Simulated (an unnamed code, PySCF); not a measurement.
Species: SiCl (charge 0, doublet). SMILES: [Si]Cl
Structure (B3LYP-D3(BJ)/def2-TZVP (unnamed code) minimum search):
```xyz
2

Si     0.0000     0.0000    -1.1428
Cl     0.0000     0.0000     0.9411
```
Charge 0, spin multiplicity 2.


Property: enthalpy of formation at 298 K (from the atomisation energy, B3LYP-D3(BJ)/def2-TZVP harmonic zero-point and thermal terms from PySCF, and the atoms' enthalpies of formation in the G2/97 table, which holds older values for B and Si; no spin-orbit terms, and no core term in the frozen-core levels), in kcal/mol. Correlated levels leave the core frozen unless marked. Open shells are spin-unrestricted. Spin-orbit coupling is left out. No relativistic terms. The coupled-cluster limit lacks core correlation, which all-electron functionals hold. CBS marks a two-point X^-3 extrapolation of the correlation energy; Hartree-Fock from the larger set (for Q and 5 zeta extrapolated as (X+1)exp(-9√X)).

```
level                           program  enthalpy of formation at 298 K (kcal/mol)
-----------------------  --------------  -----------------------------------------
HSE06-D3(BJ)/def2-TZVPD  unnamed + dftd3                                       32.7
```

Question: Predict the CCSD(T)/CBS(cc-pV(Q+d)Z,cc-pV(5+d)Z) result (unnamed code).

Answer: 33.5 kcal/mol
